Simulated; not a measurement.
Energy landscape of CH2, singlet (an excited state: the ground state is a triplet): symmetric bend, bond length relaxed. Scanned: H-C-H angle. Other coordinates (C-H bond length) were minimised at PBE0/def2-TZVP.

Computed with full CI/aug-cc-pVDZ, frozen core.

Scanned values (°): 172.39, 165.21, 156.68, 148.54, 138.18, 133.16, 125.13, 115.66, 107.81, 98.19, 90.65, 84.58, 77.18, 66.65, 60.

### Question
Describe the profile: where are the wells and the tops?

### Answer
Lower than their neighbours: 98.19° (0.0 mEh). Higher than their neighbours: 172.39° (44.6 mEh, end of the scan), 60° (44.4 mEh, end of the scan). The whole profile spans 44.6 mEh.

The scan ran from 180.0 to 60.0; beyond the range shown the relaxed coordinates jump or full CI changes its symmetry label.
